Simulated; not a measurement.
**CHClF: rigid scan of one bond length in Python**

Wanted for CHClF: a rigid scan of one bond length. SMILES: F[CH]Cl.

Computed with an electronic-structure code through its Python package. Level of theory: PBE0+D3(BJ)/def2-SVP.

**1. The structure**

Bond lengths: F1–C2 1.300 Å, C2–Cl3 1.678 Å, C2–H4 1.125 Å. Angles: F1–C2–Cl3 119.8°, F1–C2–H4 117.0°, Cl3–C2–H4 113.4°.

No structure file is read: the coordinates are typed or built in the script.

**2. The code**

scan_chclf.py

```python
"""Stretching a bond of CHClF, the rest held rigid."""

import warnings

import dft
import numpy as np

warnings.simplefilter("ignore", dft.DeckWarning)

geometry_ang = [
    ("F", (-1.2748, -0.1443, -0.306)),
    ("C", (-0.0806, 0.135, 0.1248)),
    ("Cl", (0.9986, -1.1057, 0.4569)),
    ("H", (0.4123, 1.0547, -0.2959)),
]
molecule = dft.Crystal.molecule()
for symbol, xyz in geometry_ang:
    molecule = molecule.atom(symbol, xyz)

symbols = [site.symbol for site in molecule.cartesian_sites]
start = np.array([site.position_ang for site in molecule.cartesian_sites])
axis = (start[3] - start[1]) / np.linalg.norm(start[3] - start[1])
moving = [3]
lengths, energies = [0.99, 1.035, 1.08, 1.125, 1.17, 1.215, 1.26, 1.328], []
for length in lengths:
    xyz = start.copy()
    xyz[moving] += (length - np.linalg.norm(start[3] - start[1])) * axis
    point = dft.Crystal.molecule()
    for symbol, place in zip(symbols, xyz):
        point = point.atom(symbol, place.tolist())
    calc = (
        point.calculation()
        .basis(gaussian="def2-SVP")
        .functional("pbe0", dispersion="d3bj")
        .spin("collinear", total=1)
    )
    report = calc.run(threads=1, backend="cpu").report
    energies.append(report["free_energy_ev"])
    print(f"r = {length:6.3f} A  E = {energies[-1]:.5f} eV  <S^2> = {abs(report['mean_field']['state']['spin_squared']):.3f}")

# quartic fit about the minimum
fit = np.polynomial.Polynomial.fit(lengths, np.array(energies) - min(energies), 4).convert()
roots = [r.real for r in fit.deriv().roots() if abs(r.imag) < 1e-9 and fit.deriv(2)(r.real) > 0]
r_e = min(roots, key=lambda r: abs(r - lengths[int(np.argmin(energies))]))
print(f"minimum of the fit at {r_e:.4f} A, force constant {fit.deriv(2)(r_e):.2f} eV/A^2")
```

**3. Running it**

Command:

```sh
python scan_chclf.py
```

What it wrote:

```text
r =  0.990 A  E = -16275.76511 eV  <S^2> = 0.753
r =  1.035 A  E = -16275.93295 eV  <S^2> = 0.753
r =  1.080 A  E = -16276.00031 eV  <S^2> = 0.753
r =  1.125 A  E = -16275.98974 eV  <S^2> = 0.754
r =  1.170 A  E = -16275.91925 eV  <S^2> = 0.754
r =  1.215 A  E = -16275.80320 eV  <S^2> = 0.754
r =  1.260 A  E = -16275.65305 eV  <S^2> = 0.754
r =  1.328 A  E = -16275.38135 eV  <S^2> = 0.754
minimum of the fit at 1.0952 A, force constant 35.36 eV/A^2
```

It took 11 s on 1 thread of Arm Neoverse V2, shared host; peak memory 0.19 GiB.

**4. What each run gave**

From the records of these 8 runs:

```csv
run,distance (Å),energy from run 3 (eV),<S²>,SCF cycles,CPU time (s)
1,0.99,0.2352,0.75,18,1.2
2,1.03,0.0674,0.75,17,1.3
3,1.08,0.0000,0.75,18,1.3
4,1.12,0.0106,0.75,18,1.3
5,1.17,0.0811,0.75,18,1.2
6,1.22,0.1971,0.75,20,1.4
7,1.26,0.3473,0.75,19,1.4
8,1.33,0.6190,0.75,19,1.4
```

**5. Results**

| quantity | value |
| --- | --- |
| bond length at the fit's minimum | 1.0952 Å |
| runs compared | 8 |
| range of energy | 0.619 eV |
| lowest point, distance (Å) | 1.08 |

What this shows: The curve has its lowest point inside the range, at 1.08. The ends stand 0.235 and 0.619 eV above it. The rest of the molecule is held rigid at a force-field or estimated start geometry, and the basis set is modest; single-reference methods fail as a bond breaks. The species is open-shell (spin multiplicity 2).
